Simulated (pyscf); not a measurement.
7 gas-phase steps of one pattern: four-centre exchange on the singlet surface, H–H + O–Si broken and H–O + H–Si formed. Optimised with ωB97X-D3(BJ)/def2-SVP in PySCF. Electronic energies in kJ/mol, from the separated reactants; ΔE‡ at ωB97M-D3(BJ)/def2-TZVP, beside the barrier at PBE/def2-TZVP on the same structures. Rows were drawn at random from the steps of this pattern with a verified saddle, stable references and no exit in the data more than 5 kcal/mol lower.

```json
[
 {"row": "1", "step": "HO–SiH₂–SiH(SiH₃)–SiH₃ (SMILES O[SiH2][SiH]([SiH3])[SiH3]) + H₂ (SMILES [H][H]) -> H₃Si–SiH(SiH₃)–SiH₃ (SMILES [SiH3][SiH]([SiH3])[SiH3]) + H₂O (SMILES O)", "ΔE‡(PBE)": "183.7", "ΔE‡": "204.5"},
 {"row": "2", "step": "HO–As(OH)–O–SiH₃ (SMILES O[As](O)O[SiH3]) + H₂ (SMILES [H][H]) -> HO–As(OH)–OH (SMILES O[As](O)O) + SiH₄ (SMILES [SiH4])", "ΔE‡(PBE)": "191.2", "ΔE‡": "219.0"},
 {"row": "3", "step": "H₃C–N(CH₃)–SiH₂–OH (SMILES CN(C)[SiH2]O) + H₂ (SMILES [H][H]) → H₃C–N(CH₃)–SiH₃ (SMILES CN(C)[SiH3]) + H₂O (SMILES O)", "ΔE‡(PBE)": "190.0", "ΔE‡": "215.3"},
 {"row": "4", "step": "HO–SiH₂–O–SiH₂–F (SMILES O[SiH2]O[SiH2]F) + H₂ (SMILES [H][H]) -> F–SiH₂–O–SiH₃ (SMILES F[SiH2]O[SiH3]) + H₂O (SMILES O)", "ΔE‡(PBE)": "209.5", "ΔE‡": "231.9"},
 {"row": "5", "step": "H₃C–CH₂–N(CH₂–CH₃)–SiH₂–OH (SMILES CCN(CC)[SiH2]O) + H₂ (SMILES [H][H]) -> H₃C–CH₂–N(SiH₃)–CH₂–CH₃ (SMILES CCN([SiH3])CC) + H₂O (SMILES O)", "ΔE‡(PBE)": "198.4", "ΔE‡": "220.4"},
 {"row": "6", "step": "F–SiH₂–O–SiH₃ (SMILES F[SiH2]O[SiH3]) + H₂ (SMILES [H][H]) → F–SiH₃ (SMILES F[SiH3]) + HO–SiH₃ (SMILES O[SiH3])", "ΔE‡(PBE)": "199.1", "ΔE‡": "?"},
 {"row": "7", "step": "H₃Si–O–SiH₂–O–SiH₃ (SMILES [SiH3]O[SiH2]O[SiH3]) + H₂ (SMILES [H][H]) -> H₃Si–O–SiH₃ (SMILES [SiH3]O[SiH3]) + HO–SiH₃ (SMILES O[SiH3])", "ΔE‡(PBE)": "213.8", "ΔE‡": "241.0"}
]
```

Problem. From a straight line through the complete rows, estimate the missing barrier and say how far the line can be trusted.

Solution. Over the 6 complete rows the means are +197.8 (ΔE‡(PBE)) and 222.0 (ΔE‡); least squares gives b = 1.06 and a = 12.4 kJ/mol, with residuals of 2.6 kJ/mol (root mean square; largest 3.9, row 2). For row 6: 12.4 + 1.06 × (+199.1) = 223.4 kJ/mol. The computed barrier is 221.5 kJ/mol, 1.9 under the line. The line follows the complete rows closely. Each barrier is that of the saddle found. Elements up to Kr have no core potential and no relativistic terms here.
